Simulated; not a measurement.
Smallest direct gap on the k points sampled of SbSI (Pnma, No. 62) at several levels of theory

No measured value is used here.

```
level (code)                                 value (eV)  cell (Å³/atom)
-------------------------------------------  ----------  --------------
dielectric-dependent PBEsol hybrid        2.13           28.99
HSE06                                      ___           32.87
PBE0                                      3.03           28.99
```

Q: What belongs in the gaps?

A: 
- HSE06, value (eV): 2.61

At these levels the smallest gap is indirect and lower: dielectric-dependent PBEsol hybrid 1.96, HSE06 2.36, PBE0 2.86 eV. Computed values are for a static lattice. Levels without +SOC have no spin–orbit coupling; where heavier elements are present it shifts gaps, mostly down, and can invert bands.  The dielectric-dependent PBEsol hybrid took an exact-exchange fraction of 0.091 (1/ε∞ as computed). Dielectric-dependent PBEsol hybrid, HSE06, PBE0: the cell comes from a level without a dispersion term, which matters for the spacing of layers, chains or molecules. Values are at the PBEsol cell; HSE06 at the level's own equilibrium cell. The program's density-functional and Hartree–Fock values are scalar-relativistic unless marked +SOC, with PAW data made under PBE.
